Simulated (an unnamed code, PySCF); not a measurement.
HCl (SMILES Cl) and H2S (SMILES S) are pulled apart as rigid monomers along the line of their centres of mass, from the B3LYP-D3(BJ)/def2-TZVP minimum. Starting geometry (charge 0, multiplicity 1):
```xyz
5

Cl    -0.235     0.316    -0.702
H     -0.512     0.486     0.557
S     -0.904     0.614     2.908
H      0.390     0.380     3.183
H     -1.219    -0.690     2.972
```

Interaction energies with rigid monomers; basis-set methods are counterpoise corrected unless marked otherwise.

Cores are frozen in the correlated methods. Rows in 6-311+G**, 6-31G* carry no dispersion term and start afresh at each structure (6-31G* with six Cartesian d functions). MP2/6-31G* freezes PySCF's default core.

Programs: unnamed code (Gaussian orbitals); PySCF for 6-311+G** rows, 6-31G* rows. Each number belongs to the level named beside it.

```csv
H2···S3 (Å),BP86/6-31G* (no counterpoise) (kcal/mol),B3LYP/6-311+G** (no counterpoise) (kcal/mol),MP2/6-31G* (no counterpoise) (kcal/mol),MP2/aug-cc-pV(Q+d)Z (kcal/mol),CCSD/aug-cc-pV(T+d)Z (kcal/mol)
2.15,-3.46,___,-1.32,-3.07,-1.20
2.39,-4.04,-3.43,-2.96,-3.86,-2.63
2.75,-3.30,-3.05,-3.07,-3.35,-2.68
3.34,-1.71,-1.77,-1.91,-1.92,-1.66
4.30,-0.60,-0.69,-0.75,-0.73,___
```

### Question
Fill in the missing entries.

### Answer

- 2.15, B3LYP/6-311+G** (no counterpoise) (kcal/mol): -2.42
- 4.30, CCSD/aug-cc-pV(T+d)Z (kcal/mol): -0.66

The unnamed code is a program for electronic structure.
